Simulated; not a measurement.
The B1–H2 bond of BH is stretched (multiplicity 1).


Frozen-core correlation.

The values were computed with an electronic-structure code.

Energies above the point at 1.233 Å (the B3LYP-D3(BJ) bond length), FCI/cc-pVTZ (kcal/mol): 4.29 at 1.110 Å; 2.57 at 1.356 Å; 83.29 at 4.932 Å.

**Question.** Take the last value as the depth D of a Morse curve D(1 − e^(−a(R − R₀)))², fit a and R₀ to the two near points, and test it at 1.665 and 2.158 Å.

**Answer.** 
With D = 83.3, both near points (counted from the curve's value at 1.233 Å) are met by a = 1.61 Å⁻¹ and R₀ = 1.237 Å, so k = 2Da² = 434 kcal/(mol Å²). The curve then gives 20.7 and 49.9 kcal/mol; the level itself gives 20.4 and 50.7, so Morse is off by 0.3 and -0.8.
